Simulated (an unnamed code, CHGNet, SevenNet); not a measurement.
## InPS4 (I-4, No. 82): properties by level of theory

```json
[
 {"level (code)": "CHGNet 0.3.0 (CHGNet)", "lattice parameter a (Å)": "5.677", "lattice parameter c (Å)": "…"},
 {"level (code)": "CHGNet-r²SCAN (CHGNet)", "lattice parameter a (Å)": "5.616", "lattice parameter c (Å)": "…"},
 {"level (code)": "SevenNet-0 (SevenNet)", "lattice parameter a (Å)": "5.881", "lattice parameter c (Å)": "8.924"},
 {"level (code)": "SevenNet-l3i5 (SevenNet)", "lattice parameter a (Å)": "…", "lattice parameter c (Å)": "…"},
 {"level (code)": "PBEsol (unnamed code)", "lattice parameter a (Å)": "5.660", "lattice parameter c (Å)": "8.951"}
]
```

### Question
What belongs in the gaps?

### Answer

- CHGNet 0.3.0 (CHGNet), lattice parameter c (Å): 9.401
- CHGNet-r²SCAN (CHGNet), lattice parameter c (Å): 9.192
- SevenNet-l3i5 (SevenNet), lattice parameter a (Å): 5.873
- SevenNet-l3i5 (SevenNet), lattice parameter c (Å): 9.036

The unnamed code's density-functional and Hartree–Fock values are scalar-relativistic unless marked +SOC, with PAW data made under PBE.

Static lattice: no zero-point or thermal effects.

The unnamed code is a quantum-chemistry and plane-wave program.
